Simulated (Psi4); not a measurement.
# B3LYP/def2-TZVP run of C2H3Al (ethynylalumane), part 2 of 2

Psi4 1.11.

### Step 3. The triplet: the energy at UB3LYP/def2-TZVP

The input, input.inp:

```
memory 2.2 GB

molecule {
  0 3
  C     -1.49817487    -3.09461550    -0.56332736
  C     -0.50285612    -1.06618348    -0.20068891
  Al     1.06731732     2.12443011     0.36849659
  H     -2.37538574    -4.88135155    -0.88325799
  H      2.56379143     3.41038874    -1.87177373
  H      0.82505443     3.38638922     3.06324605
  units au
  symmetry c1
  no_reorient
  no_com
}

set {
  reference uks
  puream true
  e_convergence 1e-09
  d_convergence 1e-08
  scf_type pk
  dft_radial_points 99
  dft_spherical_points 590
  maxiter 100
}

result, w = energy('b3lyp/def2-TZVP', return_wfn=True)
print_variables()
```

Started as:

```bash
$ psi4 -n 1 input.inp input.out
```

input.out:

```text
Psi4 1.11 release

   => Loading Basis Set <=

    Name: DEF2-TZVP
    Role: ORBITAL
    Keyword: BASIS

         ---------------------------------------------------------
                                   SCF
                              UKS Reference
                        1 Threads,   2098 MiB Core
         ---------------------------------------------------------

  ==> Geometry <==

    Molecular point group: c1
    Full point group: C1

    Geometry (in Bohr), charge = 0, multiplicity = 3:

       Center              X                  Y                   Z               Mass
    ------------   -----------------  -----------------  -----------------  -----------------
         C           -1.498174870000    -3.094615500000    -0.563327360000    12.000000000000
         C           -0.502856120000    -1.066183480000    -0.200688910000    12.000000000000
         AL           1.067317320000     2.124430110000     0.368496590000    26.981538530000
         H           -2.375385740000    -4.881351550000    -0.883257990000     1.007825032230
         H            2.563791430000     3.410388740000    -1.871773730000     1.007825032230
         H            0.825054430000     3.386389220000     3.063246050000     1.007825032230

  Running in c1 symmetry.

  Rotational constants: A =      4.35396  B =      0.15874  C =      0.15316 [cm^-1]
  Rotational constants: A = 130528.51675  B =   4758.76583  C =   4591.68908 [MHz]
  Nuclear repulsion =   69.410462205534458

  Charge       = 0
  Multiplicity = 3
  Electrons    = 28
  Nalpha       = 15
  Nbeta        = 13

  ==> Algorithm <==

  SCF Algorithm Type is PK.
  DIIS enabled.
  MOM disabled.
  Fractional occupation disabled.
  Guess Type is SAD.
  Energy threshold   = 1.00e-09
  Density threshold  = 1.00e-08
  Integral threshold = 1.00e-12

  ==> Primary Basis <==

  Basis Set: DEF2-TZVP
    Blend: DEF2-TZVP
    Number of shells: 47
    Number of basis functions: 117
    Number of Cartesian functions: 132
    Spherical Harmonics?: true
    Max angular momentum: 3

  ==> DFT Potential <==

   => LibXC <=

    Version 7.1.2

   => Composite Functional: B3LYP <=

    B3LYP Hyb-GGA Exchange-Correlation Functional

    Deriv               =              1
    GGA                 =           TRUE
    Meta                =          FALSE

    Exchange Hybrid     =           TRUE
    MP2 Hybrid          =          FALSE

   => Exchange Functionals <=

    0.0800   Slater exchange
    0.7200         Becke 88

   => Exact (HF) Exchange <=

    0.2000               HF

   => Correlation Functionals <=

    0.1900   Vosko, Wilk & Nusair (VWN5_RPA)
    0.8100   Lee, Yang & Parr

   => LibXC Density Thresholds  <==

    XC_HYB_GGA_XC_B3LYP:  1.00E-15

   => Molecular Quadrature <=

    Radial Scheme          =       TREUTLER
    Pruning Scheme         =           NONE
    Nuclear Scheme         =       TREUTLER

    Blocking Scheme        =         OCTREE
    BS radius alpha        =              1
    Pruning alpha          =              1
    Radial Points          =             99
    Spherical Points       =            590
    Total Points           =         336031
    Total Blocks           =           2454
    Max Points             =            256
    Max Functions          =            115
    Weights Tolerance      =       1.00E-15

  ==> Integral Setup <==

  Using in-core PK algorithm.
   Calculation information:
      Number of atoms:                   6
      Number of AO shells:              47
      Number of primitives:             85
      Number of atomic orbitals:       132
      Number of basis functions:       117

      Integral cutoff                 1.00e-12
      Number of threads:                 1

  Performing in-core PK
  Using 47658312 doubles for integral storage.
  We computed 565212 shell quartets total.
  Whereas there are 636756 unique shell quartets.

  ==> DiskJK: Disk-Based J/K Matrices <==

    J tasked:                  Yes
    K tasked:                  Yes
    wK tasked:                  No
    Memory [MiB]:             1429
    Schwarz Cutoff:          1E-12

  Cached 14.3% of DFT collocation blocks in 0.131 [GiB].

  Minimum eigenvalue in the overlap matrix is 2.4642263391E-05.
  Reciprocal condition number of the overlap matrix is 4.0737343660E-06.
    Using symmetric orthogonalization.

  ==> Pre-Iterations <==

  SCF Guess: Superposition of Atomic Densities via on-the-fly atomic UHF (no occupation information).

   -------------------------
    Irrep   Nso     Nmo
   -------------------------
     A        117     117
   -------------------------
    Total     117     117
   -------------------------

  ==> Iterations <==

                        Total Energy        Delta E     RMS |[F,P]|

   @UKS iter SAD:  -319.59625248297715   -3.19596e+02   0.00000e+00
   @UKS iter   1:  -319.63549722909414   -3.92447e-02   8.29872e-03 DIIS/ADIIS
   @UKS iter   2:  -314.78930453010463    4.84619e+00   1.87998e-02 DIIS/ADIIS
   @UKS iter   3:  -320.18250827662541   -5.39320e+00   2.64603e-03 DIIS/ADIIS
   @UKS iter   4:  -320.03062862824845    1.51880e-01   4.47162e-03 DIIS/ADIIS
   @UKS iter   5:  -320.21915189989926   -1.88523e-01   1.87648e-03 DIIS/ADIIS
   @UKS iter   6:  -320.25591719414922   -3.67653e-02   1.03648e-03 DIIS/ADIIS
   @UKS iter   7:  -320.26770915203559   -1.17920e-02   3.42783e-04 DIIS/ADIIS
   @UKS iter   8:  -320.26927690021586   -1.56775e-03   4.42328e-05 DIIS
   @UKS iter   9:  -320.26930468388707   -2.77837e-05   1.56486e-05 DIIS
   @UKS iter  10:  -320.26930771604736   -3.03216e-06   1.05350e-05 DIIS
   @UKS iter  11:  -320.26930916977676   -1.45373e-06   7.55230e-06 DIIS
   @UKS iter  12:  -320.26931000194867   -8.32172e-07   1.30842e-06 DIIS
   @UKS iter  13:  -320.26931004278498   -4.08363e-08   1.14217e-06 DIIS
   @UKS iter  14:  -320.26931006153859   -1.87536e-08   5.19863e-07 DIIS
   @UKS iter  15:  -320.26931006755854   -6.01995e-09   1.09683e-07 DIIS
   @UKS iter  16:  -320.26931006797423   -4.15696e-10   3.05473e-08 DIIS
   @UKS iter  17:  -320.26931006800322   -2.89901e-11   9.31984e-09 DIIS
  Energy and wave function converged.

  ==> Post-Iterations <==

   Electrons on quadrature grid:
      Nalpha   =   14.9999999330 ; deviation = -6.700e-08
      Nbeta    =   13.0000000837 ; deviation = 8.373e-08
      Ntotal   =   28.0000000167 ; deviation = 1.673e-08

   @Spin Contamination Metric:   1.106054595E-02
   @S^2 Expected:                2.000000000E+00
   @S^2 Observed:                2.011060546E+00
   @S   Expected:                1.000000000E+00
   @S   Observed:                1.000000000E+00

    Orbital Energies [Eh]
    ---------------------

    Alpha Occupied:

       1A    -56.005363     2A    -10.227903     3A    -10.216003
       4A     -4.117541     5A     -2.673622     6A     -2.669603
       7A     -2.668378     8A     -0.810240     9A     -0.586696
      10A     -0.474438    11A     -0.379762    12A     -0.366114
      13A     -0.345671    14A     -0.338520    15A     -0.132659

    Alpha Virtual:

      16A     -0.035995    17A      0.003431    18A      0.009709
      19A      0.031632    20A      0.050999    21A      0.088839
      22A      0.094102    23A      0.130783    24A      0.134429
      25A      0.170839    26A      0.183683    27A      0.207732
      28A      0.213812    29A      0.243708    30A      0.258705
      31A      0.281189    32A      0.292349    33A      0.323472
      34A      0.336247    35A      0.357369    36A      0.370525
      37A      0.381746    38A      0.448402    39A      0.470419
      40A      0.541092    41A      0.576311    42A      0.589895
      43A      0.623218    44A      0.684941    45A      0.698320
      46A      0.700451    47A      0.712503    48A      0.714170
      49A      0.761791    50A      0.782907    51A      0.792782
      52A      0.806075    53A      0.841080    54A      0.864769
      55A      0.927020    56A      0.971566    57A      0.994720
      58A      1.003529    59A      1.008982    60A      1.065848
      61A      1.244160    62A      1.303753    63A      1.363714
      64A      1.373015    65A      1.449104    66A      1.462915
      67A      1.566168    68A      1.579373    69A      1.586956
      70A      1.685840    71A      1.749661    72A      1.796477
      73A      1.871358    74A      1.908309    75A      1.938185
      76A      1.980207    77A      2.067060    78A      2.144624
      79A      2.166010    80A      2.244487    81A      2.272873
      82A      2.323713    83A      2.476284    84A      2.477141
      85A      2.479104    86A      2.503862    87A      2.543943
      88A      2.613673    89A      2.672657    90A      2.718626
      91A      2.764009    92A      2.787427    93A      2.856613
      94A      2.885770    95A      2.896289    96A      2.930034
      97A      2.938755    98A      3.053943    99A      3.067371
     100A      3.114340   101A      3.132956   102A      3.393008
     103A      3.551831   104A      3.566998   105A      3.678863
     106A      3.683133   107A      4.132370   108A      4.562666
     109A      4.565854   110A      4.664749   111A      5.213066
     112A      7.763736   113A      9.171576   114A      9.253711
     115A      9.550204   116A     22.066117   117A     22.654200

    Beta Occupied:

       1A    -56.003268     2A    -10.218847     3A    -10.213503
       4A     -4.115208     5A     -2.667294     6A     -2.667136
       7A     -2.666703     8A     -0.782048     9A     -0.574239
      10A     -0.455798    11A     -0.349639    12A     -0.324240
      13A     -0.311110

    Beta Virtual:

      14A     -0.250716    15A     -0.056189    16A     -0.006876
      17A      0.027199    18A      0.032932    19A      0.048445
      20A      0.056995    21A      0.097671    22A      0.100988
      23A      0.139008    24A      0.157539    25A      0.184777
      26A      0.194359    27A      0.214091    28A      0.238813
      29A      0.266168    30A      0.271209    31A      0.298963
      32A      0.300925    33A      0.333467    34A      0.350083
      35A      0.362520    36A      0.373446    37A      0.390758
      38A      0.467112    39A      0.489838    40A      0.560426
      41A      0.582460    42A      0.609912    43A      0.628716
      44A      0.700856    45A      0.723045    46A      0.729813
      47A      0.731078    48A      0.731164    49A      0.771907
      50A      0.795745    51A      0.806305    52A      0.817738
      53A      0.857475    54A      0.887980    55A      0.934925
      56A      0.990444    57A      1.012385    58A      1.020217
      59A      1.027251    60A      1.079606    61A      1.252022
      62A      1.316705    63A      1.386715    64A      1.387352
      65A      1.470213    66A      1.474569    67A      1.577339
      68A      1.596131    69A      1.599845    70A      1.712303
      71A      1.779442    72A      1.827930    73A      1.877178
      74A      1.918122    75A      1.954784    76A      1.985130
      77A      2.086471    78A      2.173734    79A      2.185868
      80A      2.248095    81A      2.283683    82A      2.343702
      83A      2.501042    84A      2.501947    85A      2.503064
      86A      2.521921    87A      2.556964    88A      2.638324
      89A      2.680301    90A      2.750318    91A      2.775969
      92A      2.812268    93A      2.863219    94A      2.910694
      95A      2.920737    96A      2.962802    97A      2.972594
      98A      3.077447    99A      3.090823   100A      3.122124
     101A      3.149561   102A      3.398242   103A      3.572459
     104A      3.588245   105A      3.688751   106A      3.702118
     107A      4.144162   108A      4.574586   109A      4.592465
     110A      4.673835   111A      5.224596   112A      7.769935
     113A      9.178903   114A      9.256267   115A      9.551234
     116A     22.074527   117A     22.659751

    Final Occupation by Irrep:
              A
    DOCC [    13 ]
    SOCC [     2 ]
    NA   [    15 ]
    NB   [    13 ]

  @UKS Final Energy:  -320.26931006800322

   => Energetics <=

    Nuclear Repulsion Energy =             69.4104622055344578
    One-Electron Energy =                -578.3638595843065104
    Two-Electron Energy =                 213.3129296277457740
    DFT Exchange-Correlation Energy =     -24.6288423169769608
    Empirical Dispersion Energy =           0.0000000000000000
    VV10 Nonlocal Energy =                  0.0000000000000000
    Total Energy =                       -320.2693100680031648

  UHF NO Occupations:
  HONO-2 :   13  A 1.9974110
  HONO-1 :   14  A 1.0000000
  HONO-0 :   15  A 1.0000000
  LUNO+0 :   16  A 0.0025890
  LUNO+1 :   17  A 0.0015163
  LUNO+2 :   18  A 0.0007016
  LUNO+3 :   19  A 0.0004071

Computation Completed

Properties will be evaluated at   0.000000,   0.000000,   0.000000 [a0]

Properties computed using the SCF density matrix

 Multipole Moments:

 ------------------------------------------------------------------------------------
     Multipole            Electronic (a.u.)      Nuclear  (a.u.)        Total (a.u.)
 ------------------------------------------------------------------------------------

 L = 1.  Multiply by 2.5417464519 to convert [e a0] to [Debye]
 Dipole X            :         -3.2545939            2.8823993           -0.3721946
 Dipole Y            :         -5.3261871            4.5682240           -0.7579631
 Dipole Z            :         -0.6500477            0.5145724           -0.1354754
 Magnitude           :                                                    0.8552137

 ------------------------------------------------------------------------------------

	total time  =         27 seconds =       0.45 minutes

  Variable Map:
  ----------------------------------------------------------------------------
  "CURRENT ENERGY"              =>    -320.269310068003
  "CURRENT REFERENCE ENERGY"    =>    -320.269310068003
  "DD SOLVATION ENERGY"         =>       0.000000000000
  "DFT FUNCTIONAL TOTAL ENERGY" =>    -320.269310068003
  "DFT TOTAL ENERGY"            =>    -320.269310068003
  "DFT VV10 ENERGY"             =>       0.000000000000
  "DFT XC ENERGY"               =>     -24.628842316977
  "GRID ELECTRONS ALPHA"        =>      14.999999932997
  "GRID ELECTRONS BETA"         =>      13.000000083734
  "GRID ELECTRONS TOTAL"        =>      28.000000016731
  "NUCLEAR REPULSION ENERGY"    =>      69.410462205534
  "ONE-ELECTRON ENERGY"         =>    -578.363859584307
  "PCM POLARIZATION ENERGY"     =>       0.000000000000
  "PE ENERGY"                   =>       0.000000000000
  "SCF ITERATION ENERGY"        =>    -320.269310068003
  "SCF ITERATIONS"              =>      17.000000000000
  "SCF TOTAL ENERGY"            =>    -320.269310068003
  "TWO-ELECTRON ENERGY"         =>     213.312929627746
  "XC GRID RADIAL POINTS"       =>      99.000000000000
  "XC GRID SPHERICAL POINTS"    =>     590.000000000000
  "XC GRID TOTAL POINTS"        =>  336031.000000000000

  Array Variable Map:
  ----------------------------------------------------------------------------
  "CURRENT DIPOLE"              =>      -0.372194579315 ... -0.135475357053 1 by 3
  "SCF DIPOLE"                  =>      -0.372194579315 ... -0.135475357053 1 by 3
  "SCF TOTAL ENERGIES"          =>    -319.596252482977 ... -320.269310068003 1 by 18

    Psi4 run time: 0:00:27.17
```

Wall time 28 s (1 thread of Intel Xeon 6975P-C (Granite Rapids), shared host); peak memory 0.73 GiB.

### Step 4. Summary of results

What follows sums up all 2 parts.

At B3LYP/def2-TZVP:

| quantity | value |
| --- | --- |
| singlet: total energy | -320.43389 Eh |
| singlet: dipole moment | 0.56 D |
| singlet: HOMO energy | -7.82 eV |
| singlet: LUMO energy | -2.07 eV |
| singlet: HOMO–LUMO gap | 5.75 eV |
| singlet: largest force on an atom | 0.095 eV/Å |
| triplet: total energy | -320.26931 Eh |
| triplet: dipole moment | 2.17 D |
| triplet: HOMO energy (highest over α and β) | -3.61 eV |
| triplet: ⟨S²⟩ | 2.011 |
| vertical energy of the triplet above the singlet | 4.478 eV |

In words: At this shape the triplet lies 4.48 eV (432 kJ/mol) above the singlet. With no_com the log's rotational constants are taken about the origin, not the centre of mass, so they aren't the molecule's.
